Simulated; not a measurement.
One start relaxed at several levels (unnamed code in def2-TZVP; correlated levels with the program's default frozen cores; PBE unrestricted, r2SCAN unrestricted, B3LYP (VWN5) unrestricted, PBE0 unrestricted, CCSD(T) unrestricted): fluoromethane, multiplicity 1.

```xyz
5

C     -0.0725     0.0173    -0.0160
F      1.2441    -0.1823    -0.1176
H     -0.3708    -0.1507     1.0687
H     -0.2618     1.0374    -0.3032
H     -0.5390    -0.7217    -0.6319
```
Charge 0, spin multiplicity 1.

CCSD(T) started from a stationary point reached with PBE0/def2-TZVP. Bonds are judged by distance (1.2 times the sum of covalent radii, 1.32 for bridging hydrogen, 1.5 where pieces are held stiffly; atoms across a flat four-ring of two O, N, S or halogen bridges, and doubly bridged s-block atoms, are not joined).

```
level         first stationary point  lowering from it (kcal/mol)  final structure  point group  C–F bonds (Å)  C–H bonds (Å)  lowest mode (cm⁻¹)  rough cost (core-s, shared machine)
------------  ----------------------  ---------------------------  ---------------  -----------  -------------  -------------  ------------------  -----------------------------------
PBE                          minimum                          0.0       same bonds          C3v          1.395          1.100                1030                                   30
r2SCAN                       minimum                          0.0       same bonds          C3v          1.387          1.092                1057                                   30
B3LYP (VWN5)                 minimum                          0.0       same bonds          C3v          1.390          1.091                1050                                   30
PBE0                         minimum                          0.0       same bonds          C3v          1.376          1.092                1096                                   20
CCSD(T)                      minimum                          0.0       same bonds          C3v            [?]          1.092                 [?]       600 (from a pre-relaxed start)
```

Problem. Estimate the withheld CCSD(T) entries.

Solution. 
- CCSD(T), C–F bonds (Å): 1.385
- CCSD(T), lowest mode (cm⁻¹): 1082

No other multiplicity that converged ends lower.
PBE, r2SCAN, B3LYP (VWN5), PBE0: At the end point <S²> = 0.00.
CCSD(T): At the end point <S²> of the reference = 0.00.
